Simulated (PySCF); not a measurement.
**C₃H₂ClOP: electronic excitations and core binding energies**

Aim: predict the electronic excitations and core binding energies of C₃H₂ClOP (`Clc1cpco1`).

Computed with PySCF 2.14.0, with density-fitted response routines of our own, on a single molecule in the gas phase. Atoms are numbered from 0 throughout.

### 1 The starting structure

8 atoms, charge 0, multiplicity 1; geometry from: GFN2-xTB.

Bonds of the start (Å): Cl0–C1 1.71, C1–C2 1.36, C2–P3 1.77, P3–C4 1.71, C4–O5 1.34, O5–C1 1.33, C2–H6 1.07, C4–H7 1.08.

### 2 Excited states and response: B3LYP/def2-SVPD

What the job is given:

```
{"job": {"kind": "uv", "xc": "B3LYP", "basis": "def2-SVPD", "nstates": 8, "ntriplets": 3}, "charge": 0, "multiplicity": 1}
Cl     2.284605    -1.237180    -0.062222
C      0.805378    -0.380882    -0.029359
C      0.613659     0.956623    -0.146476
P     -1.111919     1.333996    -0.046429
C     -1.384587    -0.341596     0.141114
O     -0.290406    -1.120689     0.131049
H      1.405384     1.667827    -0.279677
H     -2.313056    -0.868686     0.267435
```

Level: TDDFT B3LYP/def2-SVPD, vertical, gas phase, core orbitals frozen in the response.

Command:

```
$ OMP_NUM_THREADS=1 python probes_run.py task.json out
```

The driver reads the jobs from task.json and runs them one after another.

**Question.** This job is followed by: delta-SCF UKS SCAN, pcX-2 on the ionised atom, pcseg-1 elsewhere, spin-free X2C. What will the session give for the following? lowest singlet (B3LYP/def2-SVPD); brightest single state of those computed; lowest triplet; C1s binding energies, SCAN/pcX-2; Cl1s binding energies, SCAN/pcX-2; Cl2p binding energies, SCAN/pcX-2; P1s binding energies, SCAN/pcX-2; P2p binding energies, SCAN/pcX-2; O1s binding energies, SCAN/pcX-2.

The runs gave:

| quantity | value |
| --- | --- |
| lowest singlet (B3LYP/def2-SVPD) | 5.10 eV (243 nm), f = 0.067 |
| brightest single state of those computed | state 6, 6.50 eV, f = 0.317 |
| lowest triplet | 3.21 eV |
| C1s binding energies, SCAN/pcX-2 | C1 293.53, C4 291.79, C2 290.62 eV |
| Cl1s binding energies, SCAN/pcX-2 | Cl0 2829.54 eV |
| Cl2p binding energies, SCAN/pcX-2 | Cl0 207.49 eV |
| P1s binding energies, SCAN/pcX-2 | P3 2150.05 eV |
| P2p binding energies, SCAN/pcX-2 | P3 136.82 eV |
| O1s binding energies, SCAN/pcX-2 | O5 540.76 eV |

In words: The lowest singlet, at 5.10 eV, is HOMO→LUMO 0.88, HOMO−1→LUMO 0.08 and is bright; of the 8 states computed, the strongest absorption comes from state 6 at 6.50 eV. The lowest triplet lies 1.89 eV below the lowest singlet (triplets in Tamm-Dancoff, singlets in full TDDFT). C1 (aromatic carbon bearing chlorine) binds its C1s electron 2.92 eV more tightly than C2 (aromatic CH).

Time and hardware: of two timed runs behind this (inputs of 8 atoms), the shorter needed 45 s of wall time and the longer 3 min, on one thread (processor not recorded). Of these: TDDFT B3LYP/def2-SVPD, 45 s.
